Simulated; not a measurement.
System: HgS (P3₂21, No. 154). Method: dielectric-dependent PBE hybrid (plane waves, PAW).

Settings: plane-wave cutoff 460 eV, 6×6×4 k mesh (along the axes of the cell as run), Fermi–Dirac smearing 0.01 eV, exact-exchange fraction 0.119 as found, scalar-relativistic PAW data made under PBE.

Cell (measured lattice):

```cif
data_Hg3S3
_chemical_formula_sum 'Hg3 S3'
_space_group_name_H-M_alt 'P 1'
_space_group_IT_number 1
_cell_length_a 4.14500
_cell_length_b 4.14500
_cell_length_c 9.49600
_cell_angle_alpha 90.000
_cell_angle_beta 90.000
_cell_angle_gamma 120.000
loop_
_space_group_symop_operation_xyz
  'x, y, z'
loop_
_atom_site_label
_atom_site_type_symbol
_atom_site_fract_x
_atom_site_fract_y
_atom_site_fract_z
_atom_site_occupancy
Hg1 Hg 0.71980 0.00000 0.66667 1
Hg2 Hg 0.00000 0.71980 0.33333 1
Hg3 Hg 0.28020 0.28020 0.00000 1
S1 S 0.48890 0.00000 0.16667 1
S2 S 0.00000 0.48890 0.83333 1
S3 S 0.51110 0.51110 0.50000 1
```

Q: Estimate the band gap and smallest direct gap on the k points sampled that the calculation returns.

A: 
band gap: 2.10 eV
smallest direct gap on the k points sampled: 2.15 eV

Note: cell and atoms aren't relaxed at this level (pressure 3.3 GPa).

Spin–orbit coupling is not included.

It cost around 21 core-minutes (rough) of CPU time.
